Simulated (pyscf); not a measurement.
**Concerted fragmentation: Cl–Ge•(Cl)–Cl + H₂ -> HCl + Cl–Ge:–Cl [singlet] + H•**

Gas phase, doublet surface, charge 0. Bonds broken: Cl1–Ge2, H5–H6. Bonds formed: Cl1–H5. Single points on ωB97X-D3(BJ)/def2-SVP structures (PySCF, gas phase).

Transition state (Å):

```xyz
6

Cl     0.4277     0.4177     1.1084
Ge    -1.9573    -1.0737     0.9715
Cl    -1.0864    -2.2806    -0.6327
Cl    -2.7153     0.6057    -0.3265
H      0.0103     0.8663    -0.1339
H     -0.6531     1.1118    -1.0789
```

One imaginary mode, 450i cm⁻¹; descent along it reached the two sides named, in the forms told below.

```json
[
 {"bond": "Cl1–Ge2", "change": "breaks", "reactant side (Å)": "2.152", "saddle": "2.8", "product side": "2.9"},
 {"bond": "H5–H6", "change": "breaks", "reactant side (Å)": "0.760", "saddle": "1.180", "product side": "3.2"},
 {"bond": "Cl1–H5", "change": "forms", "reactant side (Å)": "3.1", "saddle": "1.385", "product side": "1.292"}
]
```

Electronic energies relative to the separated reactants (kcal/mol):

| level | barrier | reaction energy | reverse barrier |
|---|---|---|---|
| ωB97X-D3(BJ)/def2-TZVP | 51.0 | +54.6 | -3.6 |
| PBE/def2-TZVP | 42.6 | +49.8 | -7.2 |
| r²SCAN/def2-TZVP | 47.5 | +56.2 | -8.7 |
| B3LYP-D3(BJ)/def2-TZVP | 43.7 | +52.0 | -8.3 |
| PBE0-D3(BJ)/def2-TZVP | 46.5 | +52.5 | -6.0 |
| M06-2X/def2-TZVP | 55.8 | +57.8 | -2.0 |
| ωB97M-D3(BJ)/def2-TZVP | 48.5 | +49.9 | -1.4 |
| HF/def2-TZVP | 61.7 | +44.6 | 17.2 |

With ωB97M-D3(BJ)/def2-TZVP energies and thermal terms (ideal gas, 1 atm, RRHO with modes under 100 cm⁻¹ raised to 100, one conformer, R ln 2 for chiral ones without a mode under 150 cm⁻¹), in kcal/mol:

```
T (K)   ΔH‡   ΔG‡     ΔH     ΔG
-----  ----  ----  -----  -----
298    46.0  52.4  +47.4  +38.1
600    45.9  58.9  +47.3  +28.8
900    46.3  65.4  +47.1  +19.6
1200   46.8  71.7  +46.9  +10.4
```

On the product side the descent ends in a complex (not fully relaxed), 6.6 kcal/mol under the separated species and 3.0 kcal/mol under the saddle at ωB97X-D3(BJ)/def2-TZVP. At ωB97X-D3(BJ)/def2-TZVP, PBE, PBE0-D3(BJ), M06-2X, ωB97M-D3(BJ) the saddle lies under the separated products, which points to a path from their complex (located at ωB97X-D3(BJ) alone), and parting the products costs more than the saddle. At r²SCAN and B3LYP-D3(BJ) this geometry lies under the separated products too. The complex was not computed at levels other than ωB97X-D3(BJ), so whether a reverse barrier from it remains there is open. The same reactants have a lower exit, to Cl–GeH(Cl)–Cl + H• (barrier +27.5 kcal/mol at ωB97M-D3(BJ)/def2-TZVP, against +48.5 kcal/mol here). One saddle was located; it need not be the lowest between these sides. Elements up to Kr have no core potential and no relativistic terms here.
